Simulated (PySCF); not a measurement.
## Broadened absorption spectrum of oxalyl fluoride

Compound: oxalyl fluoride, C2F2O2.
Atom-mapped SMILES: `[O:1]=[C:2]([F:3])[C:4](=[O:5])[F:6]`

Level of theory: TDDFT CAM-B3LYP/aug-cc-pVTZ, vertical, gas phase, core orbitals frozen in the response (PySCF). Geometry: PBE0-D3(BJ)/def2-TZVP, one conformer, isolated molecule. Torsions of this conformer, `[O:1]=[C:2]([F:3])[C:4](=[O:5])[F:6]`: O1–C2–C4–O5 180°.

Computed states:

| state | E (eV) | f |
| --- | --- | --- |
| S1 | 4.48 | 0.0002 |
| S2 | 5.93 | 0.0000 |
| S3 | 7.50 | 0.0003 |
| S4 | 8.11 | 0.218 |
| S5 | 8.24 | 0.0000 |
| S6 | 8.75 | 0.0000 |
| S7 | 8.81 | 0.0000 |
| S8 | 9.26 | 0.0000 |
| S9 | 9.61 | 0.102 |
| S10 | 9.85 | 0.0058 |

Broadening: Gaussians 0.3 eV wide at half height, area fixed by f = 4.319×10⁻⁹ ∫ε dν̃. The width is an assumption, not a result. The curve ends short of the highest state used, and states not computed would add to its high-energy end.

Question: What does the envelope look like, and where are its maxima?

Answer: 
```tsv
E (eV)	ε (L mol⁻¹ cm⁻¹)
4.03	0
4.26	5
4.49	22
4.71	4
4.94	0
5.17	0
5.39	0
5.62	0
5.85	0
6.08	0
6.30	0
6.53	0
6.76	0
6.98	0
7.21	2
7.44	27
7.66	51
7.89	4416
8.12	19500
8.34	3823
8.57	29
8.80	0
9.03	0
9.25	165
```

Maxima: 277 nm (4.48 eV), ε about 22, made up of S1 (100%); 165 nm (7.50 eV), ε about 30, made up of S3 (99%); 153 nm (8.11 eV), ε about 20000, made up of S4 (100%) (ε in L mol⁻¹ cm⁻¹; maxima over ε = 5, shares over 10%). At its high-energy end, 9.25 eV, the curve is still rising (ε about 170, from S9).

Question: Coming from long wavelengths, where does ε first pass 100 L mol⁻¹ cm⁻¹?

Answer: At about 161 nm (7.69 eV), 3.21 eV above S1.

Question: On this curve, what absorbance would a 10⁻⁵ mol/L sample give at 280 nm over a 1 cm path?

Answer: 280 nm is 4.428 eV, where ε is about 20 L mol⁻¹ cm⁻¹, so A = ε c l ≈ 0.0002 (Beer–Lambert, with the gas-phase spectrum and the assumed width).

Question: What would ε be at 8.11 eV, the highest of these maxima, with half the width (0.15 eV)?

Answer: About 39100 L mol⁻¹ cm⁻¹ against 19600, a factor of about 2.00; a lone state at its own centre would give exactly 2.

The run took 30 s of wall time on an Arm Neoverse V2 with one thread, no GPU, shared host with 96 logical CPUs at a one-minute load of 32, and the process peaked at 1.0 GiB of memory.
